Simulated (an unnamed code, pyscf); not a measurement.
H₂B–F + SiH₄ → H₂B–SiH₃ + HF, a four-centre exchange on the singlet surface: B–F, H–Si broken, B–Si, F–H formed. Structures and frequencies: ωB97X-D3(BJ)/def2-SVP in PySCF. Wave-function energies: unnamed code, frozen core, RHF or UHF references. In kJ/mol, from the separated reactants.

Cost: rough CPU time of the saddle's run relative to CCSD(T)/cc-pV(D+d)Z, from one job on a shared machine, with the HF step and its search for lower states.

```json
[
 {"level": "B3LYP-D3(BJ)/def2-TZVP", "barrier": "215.59", "reaction energy": "+179.25", "cost": "–"},
 {"level": "M06-2X/def2-TZVP", "barrier": "218.90", "reaction energy": "+180.24", "cost": "–"},
 {"level": "CCSD(T)/cc-pV(D+d)Z", "barrier": "220.40", "reaction energy": "+177.81", "cost": "1"},
 {"level": "CCSDT(Q)/cc-pV(D+d)Z", "barrier": "218.89", "reaction energy": "+177.37", "cost": "200"},
 {"level": "CCSD(T)/cc-pV(T+d)Z", "barrier": "220.64", "reaction energy": "+174.73", "cost": "10"},
 {"level": "CCSD(T)/cc-pV(Q+d)Z", "barrier": "219.80", "reaction energy": "+169.43", "cost": "–"}
]
```

In cc-pV(D+d)Z, going from CCSD(T) to CCSDT(Q) shifts the barrier by -1.51 and the reaction energy by -0.44 kJ/mol. With HF in the quadruple-zeta basis and the correlation energy extrapolated as X⁻³ from X = 3, 4, CCSD(T) gives 218.20 and +167.03; adding the double-zeta shift gives ΔE‡ = 216.69 and ΔE = +166.60 kJ/mol, without core correlation, relativity or geometry relaxation at these levels. On the product side the descent ends in a complex, 17.31 kJ/mol under the separated species and 55.42 kJ/mol under the saddle at ωB97X-D3(BJ)/def2-TZVP. At ωB97X-D3(BJ)/def2-TZVP the barrier from the zero used here is 206.84 kJ/mol. The same reactants also have a lower saddle, but it leads back to H₂B–F + SiH₄, an identity process with no net reaction (barrier +37.04 kJ/mol at ωB97M-D3(BJ)/def2-TZVP, against +214.03 kJ/mol here). This is the saddle that the search found; another between the same sides may lie lower.
